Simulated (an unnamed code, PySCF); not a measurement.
The pair A = C2H4 (SMILES C=C) (first 6 atoms), B = CH2O (SMILES C=O); geometry from B3LYP-D3(BJ)/def2-TZVP.
(charge 0, multiplicity 1):
```xyz
10

C     -0.641    -0.470     0.315
C      0.209     0.545     0.246
H     -0.354    -1.423     0.740
H     -1.656    -0.389    -0.057
H     -0.074     1.498    -0.184
H      1.225     0.460     0.613
C     -0.132     0.189     3.483
O      0.760    -0.525     3.848
H      0.025     1.260     3.256
H     -1.168    -0.179     3.356
```

Rows in 6-31G* carry no dispersion term and start afresh at each structure (6-31G* with six Cartesian d functions).

Run with the unnamed code with Gaussian orbitals; PySCF for 6-31G* rows.

Total energies (hartree), monomers frozen at their geometry in the pair:

```tsv
structure	HF/6-31G*	HF/aug-cc-pVDZ	B3LYP/6-31G*
AB	-191.8979382	-191.9291469	-193.0894783
A in the pair's basis	-78.0324332	-78.0439035	-78.5883890
B in the pair's basis	-113.8658845	-113.8856984	-114.5007753
A	-78.0314497	-78.0436929	-78.5873657
B	-113.8655359	-113.8854897	-114.5003671
```

Work out the interaction energy without and with the counterpoise correction, and the superposition error, for each level.


E(AB) − E(A) − E(B), times 627.509 kcal/mol, with the monomers in their own basis and then in the pair's basis:
- HF/6-31G*: -0.60 uncorrected, 0.24 corrected; the monomers gain 0.84 kcal/mol from borrowed functions
- HF/aug-cc-pVDZ: 0.02 uncorrected, 0.29 corrected; the monomers gain 0.26 kcal/mol from borrowed functions
- B3LYP/6-31G*: -1.10 uncorrected, -0.20 corrected; the monomers gain 0.90 kcal/mol from borrowed functions
